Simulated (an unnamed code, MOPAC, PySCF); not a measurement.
Noncovalent pair: NH3 (SMILES N) (first 4 atoms) with NH3 (SMILES N); geometry from B3LYP-D3(BJ)/def2-TZVP.
(charge 0, multiplicity 1):
```xyz
8

N     -0.203    -0.036     0.251
H      0.020     0.132     1.231
H      0.613    -0.455    -0.181
H     -0.340     0.866    -0.191
N     -0.080     0.075     3.466
H     -0.903    -0.515     3.409
H      0.619    -0.427     4.001
H     -0.334     0.902     3.994
```

Counterpoise-corrected where a basis set is named; no monomer relaxation. Rows marked so take none.

Cores are frozen in the correlated methods. CBS(a, b) extrapolates the correlation energy as X⁻³ and adds the Hartree–Fock energy of set b. Rows in 3-21G, 6-311+G**, 6-31G*, STO-3G carry no dispersion term and start afresh at each structure (6-31G* with six Cartesian d functions). The state reached by AM1, PM6, PM7 isn't checked; PM7 holds dispersion and hydrogen-bond terms.

Programs: unnamed code (Gaussian basis) for Hartree–Fock, density functionals and correlated methods; MOPAC for AM1, PM6, PM7 (differences of heats of formation); PySCF for 3-21G rows, 6-311+G** rows, 6-31G* rows, STO-3G rows, the dispersion terms. Each number belongs to the level named beside it.

Other levels give for the interaction energy: PBE/def2-TZVPPD -3.06; B3LYP/def2-TZVPPD -2.40; B3LYP-D3(BJ)/def2-TZVPPD -3.22; wB97M-V/def2-TZVPPD -3.06; MP2/CBS(aug-cc-pVTZ, aug-cc-pVQZ) + ΔCCSD(T)/aug-cc-pVTZ -3.17 kcal/mol.

Common cheap choices:

```
level                              interaction energy (kcal/mol)  less -3.17 (MP2/CBS(aug-cc-pVTZ, aug-cc-pVQZ) + ΔCCSD(T)/aug-cc-pVTZ)
---------------------------------  -----------------------------  ---------------------------------------------------------------------
AM1                                                        -0.44                                                                   2.72
PM6                                                        -2.19                                                                   0.98
PM7                                                        -5.54                                                                  -2.37
HF/STO-3G (no counterpoise)                                -3.12                                                                   0.04
BP86/6-31G* (no counterpoise)                              -4.18                                                                  -1.01
B3LYP/3-21G (no counterpoise)                              -7.93                                                                  -4.76
B3LYP/6-311+G** (no counterpoise)                          -3.30                                                                  -0.14
M06-2X/6-31G* (no counterpoise)                            -4.84                                                                  -1.67
```

The unnamed code is a program for electronic structure.
